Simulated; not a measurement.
Two structures, one formula

The two ends of one reaction step of CH₅NO₂S, singlet (PBE0-D4/def2-TZVP).

A:

H1  (-0.201, -1.169, -0.235)
O2  (0.685, -0.709, -0.177)
C3  (0.517, 0.546, 0.175)
N4  (1.675, 1.203, 0.267)
S5  (-0.952, 1.283, 0.481)
H6  (-1.963, -0.701, 0.095)
O7  (-1.768, -1.619, -0.195)
H8  (2.542, 0.724, 0.092)
H9  (1.670, 2.167, 0.542)
H10  (-2.204, -1.724, -1.045)
(Å)

B:

H1  (-0.819, -1.666, -0.308)
O2  (0.747, -0.708, -0.237)
C3  (0.630, 0.444, 0.135)
N4  (1.683, 1.272, 0.278)
S5  (-0.923, 1.215, 0.540)
H6  (-1.635, 0.088, 0.271)
O7  (-1.785, -1.786, -0.246)
H8  (2.601, 0.907, 0.093)
H9  (1.579, 2.212, 0.614)
H10  (-2.079, -1.978, -1.139)
(Å)

Computed with an electronic-structure code (basis: def2-TZVPP); correlated methods freeze the cores. B3LYP uses VWN-RPA correlation.

Problem. Which structure is lower at CCSD(T), and by how much? (An estimate is asked for; the value comes from the calculation.)

Solution. The calculation gives: A, by 0.091 eV (electronic energy, against the other). By their contacts, A is a complex of CH₃NOS ([NH2][C]([OH])[S]) + H₂O and B is a complex of CH₃NOS ([NH2][C]([O])[SH]) + H₂O.

All methods give the same order:

| method | E(B) − E(A) (eV) |
| --- | --- |
| SPW92 | 0.247 |
| PBE-D4 | 0.097 |
| BLYP-D4 | 0.033 |
| r2SCAN-D4 | 0.106 |
| B97M-V | 0.073 |
| PBE0-D4 | 0.140 |
| B3LYP-D4 | 0.079 |
| r2SCAN0-D4 | 0.148 |
| BHLYP-D4 | 0.112 |
| CAM-B3LYP-D4 | 0.099 |
| wB97X-V | 0.083 |
| wB97M-V | 0.130 |
| B2PLYP | 0.083 |
| PBE-QIDH | 0.147 |
| RPA on PBE | 0.059 |
| HF | 0.069 |
| MP2 | 0.111 |
| CCSD | 0.086 |
| CCSD(T) | 0.091 |

No T1 diagnostic of these runs exceeds 0.015.

Labels in which every atom is bracketed show which atoms are joined, not bond orders.

For scale, one of the runs: CCSD(T)/def2-TZVPP, 236 basis functions, launched by `dft run in.yaml --threads 4 --pin off --events-out ev --progress --plain --max-ram 9574MiB`. Time: 100 s of wall clock on 4 CPU threads of an AMD EPYC 7R43; the host was shared. Peak host memory: 4.6 GiB.
